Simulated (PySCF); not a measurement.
**SiNH2F (SMILES N[Si]F) at B97-K/jul-cc-pV(T+d)Z (SS(V)PE ethanol)**

Aim: the vertical singlet–triplet gap of SiNH2F at B97-K/jul-cc-pV(T+d)Z (SS(V)PE ethanol), from 2 runs. 

Program for the calculation: PySCF 2.14.0.

## (1) The structure to begin with

SiNH2F: 5 atoms, total charge 0, spin state singlet. As SMILES, `N[Si]F`. The shape is that of a PBE0-D4/def2-TZVP optimisation. This is one conformer, not always the lowest.

Bond lengths: N1–Si2 1.702 Å, Si2–F3 1.622 Å, N1–H4 1.010 Å, N1–H5 1.008 Å. Angles: N1–Si2–F3 98.5°, Si2–N1–H4 125.0°, Si2–N1–H5 122.2°, H4–N1–H5 112.8°.

## (2) Energy and one-electron properties at B97-K/jul-cc-pV(T+d)Z (SS(V)PE ethanol)

The input, calc.py:

```python
# N[Si]F
import numpy
from pyscf import gto, scf, dft, lo, solvent

mol = gto.Mole()
mol.atom = '''
N
Si 1 1.702051
F 2 1.622129 1 98.5073
H 1 1.010366 2 125.02898 3 0.00673
H 1 1.008189 4 112.81131 2 179.99768
'''
mol.verbose = 4
mol.max_memory = 1860
mol.basis = 'jul-cc-pv(t+d)z'
mol.build()

ks = dft.RKS(mol, xc='b97-k')
ks = ks.PCM()
ks.with_solvent.method = 'SS(V)PE'
ks.with_solvent.eps = 24.852
ks.kernel()

e_tot = ks.e_tot
print('Final energy', e_tot)
ks.analyze()
quad = ks.quad_moment()
occ = ks.mo_coeff[:, ks.mo_occ > 0]
iaos = lo.vec_lowdin(lo.iao.iao(mol, occ), ks.get_ovlp())
c = iaos.T @ ks.get_ovlp() @ occ
pop_iao, q_iao = scf.hf.mulliken_pop(lo.iao.reference_mol(mol), (c * ks.mo_occ[ks.mo_occ > 0]) @ c.T, numpy.eye(c.shape[0]), verbose=0)
print('IAO charges', numpy.round(q_iao, 4))
```

The run is started by

```
$ OMP_NUM_THREADS=1 python calc.py
```

The program printed:

```text
PySCF version 2.14.0

[... 104 lines left out ...]
Nuclear Repulsion Energy =             101.776385944845245
[... 21 lines left out ...]
MO #16  energy= -0.287050617703363 occ= 2
[... 19 lines left out ...]
MO #36  energy= 0.26154578842897   occ= 0
[... 19 lines left out ...]
MO #56  energy= 0.611598153491371  occ= 0
[... 19 lines left out ...]
MO #76  energy= 1.17573226821514   occ= 0
[... 19 lines left out ...]
MO #96  energy= 1.81170491359964   occ= 0
[... 19 lines left out ...]
MO #116 energy= 3.12629768666516   occ= 0
[... 19 lines left out ...]
MO #136 energy= 4.42465344925102   occ= 0
[... 19 lines left out ...]
MO #156 energy= 5.85056727451494   occ= 0
[... 202 lines left out ...]
Dipole moment(X, Y, Z, Debye): -2.79874, -0.00001, -1.18755
[... 2 lines left out ...]
IAO charges [-0.8214  0.8097 -0.5714  0.2859  0.2972]
```

Wall time 25 s (1 thread of Intel Xeon 6975P-C (Granite Rapids), shared host); peak memory 1.5 GiB.

Atomic charges (e):

```tsv
atom	Mulliken	IAO
N1	-0.454	-0.821
Si2	+0.598	+0.810
F3	-0.552	-0.571
H4	+0.207	+0.286
H5	+0.201	+0.297
```

## (3) The triplet, same level

The input, input.py:

```python
from pyscf import gto, dft, solvent

mol = gto.Mole()
mol.atom = '''
N
Si 1 1.702051
F 2 1.622129 1 98.5073
H 1 1.010366 2 125.02898 3 0.00673
H 1 1.008189 4 112.81131 2 179.99768
'''
mol.spin = 2
mol.max_memory = 1860
mol.verbose = 4
mol.basis = 'jul-cc-pv(t+d)z'
mol.charge = 0
mol.build()

calc0 = dft.UKS(mol, xc='b97-k')
calc0 = calc0.PCM()
calc0.with_solvent.method = 'SS(V)PE'
calc0.with_solvent.eps = 24.852
calc0.kernel()
if not calc0.converged:
    calc0 = calc0.newton().run(calc0.mo_coeff, calc0.mo_occ)

e_tot = calc0.e_tot
print('E(%s) = %.9f' % ('B97-K', e_tot))
calc0.analyze()
quad = calc0.quad_moment()
```

The run is started by

```
$ OMP_NUM_THREADS=1 python input.py
```

The program printed:

```text
PySCF version 2.14.0

[... 66 lines left out ...]
Solvent Energy = -0.0123578275438668
[... 19 lines left out ...]
Solvent Energy = -0.00822320689807761
[... 23 lines left out ...]
Solvent Energy = -0.00811474642027713
[... 23 lines left out ...]
Solvent Energy = -0.00811108404619955
[... 6 lines left out ...]
One-electron Energy =                 -818.200929703398174
[... 6 lines left out ...]
MO #1   energy= -66.9514411871082  | -66.9441525263856  occ= 1 | 1
[... 203 lines left out ...]
Dipole moment(X, Y, Z, Debye): -2.11336, -0.00016, -1.77039
Traceless quadrupole moment (Debye*A):
```

Wall time 35 s (1 thread of Intel Xeon 6975P-C (Granite Rapids), shared host); peak memory 1.5 GiB.

Atomic charges (e):

```tsv
atom	Mulliken
N1	-0.494
Si2	+0.621
F3	-0.551
H4	+0.222
H5	+0.202
```

## (4) Summary of results

Level: B97-K/jul-cc-pV(T+d)Z (SS(V)PE ethanol).

```
                                        quantity          value
                           singlet: total energy  -445.31155 Eh
                          singlet: dipole moment         3.04 D
                            singlet: HOMO energy       -7.81 eV
                            singlet: LUMO energy       -0.53 eV
                          singlet: HOMO–LUMO gap        7.28 eV
             singlet: solvent term in the energy   -19.7 kJ/mol
                           triplet: total energy  -445.18151 Eh
                          triplet: dipole moment         2.76 D
     triplet: HOMO energy (highest over α and β)       -4.49 eV
      triplet: LUMO energy (lowest over α and β)       -3.22 eV
             triplet: solvent term in the energy   -21.3 kJ/mol
                                   triplet: ⟨S²⟩          2.003
vertical energy of the triplet above the singlet       3.539 eV
```

What this shows: At this shape the triplet lies 3.54 eV (341 kJ/mol) above the singlet. Mulliken charges (singlet) run from -0.55 on F3 to +0.60 on Si2. Mulliken charges (triplet) run from -0.55 on F3 to +0.62 on Si2; they depend strongly on the basis.
